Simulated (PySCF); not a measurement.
# HOMO energy and vertical ionisation energy

ωB97X-D3(BJ)/ma-def2-TZVP single points (PySCF) on relaxed neutral molecules. The ionisation energy is the difference of two SCF energies at the neutral's structure.

| molecule | −ε(HOMO) / eV | vertical ionisation energy / eV |
| --- | --- | --- |
| `CC(C)=C=O` (C4H6O) | 8.57 | 8.54 |
| methoxyethene, `C=COC` (C3H6O) | 9.12 | 9.10 |
| cyclopropyl methyl ketone, `CC(=O)C1CC1` (C5H8O) | 9.76 | 9.52 |
| `C=C[C@@H](C)O` (C4H8O) | 9.96 | 9.86 |
| allyl methyl ether, `C=CCOC` (C4H8O) | 10.04 | ? |
| formaldehyde, `C=O` (CH2O) | 10.42 | 10.91 |
| 2-butynal, `CC#CC=O` (C4H4O) | 10.50 | 10.24 |
| acetic acid, `CC(=O)O` (C2H4O2) | 10.75 | 10.85 |

Question: Fit a straight line to the complete rows and predict the ionisation energy of allyl methyl ether, `C=CCOC` (C4H8O).

Answer: IE = -0.707 + 1.071·(−ε) (7 points, rms 0.23 eV, correlation 0.960). At 10.04 this gives 10.05 eV; the calculation itself gave 9.92 eV, so the fit is off by 0.13.

(allyl methyl ether) Run with `OMP_NUM_THREADS=1 python redox_run.py task.json out` on 1 thread of Arm Neoverse N1, a shared host. Structures, frequencies and single points: 20 min of wall time.
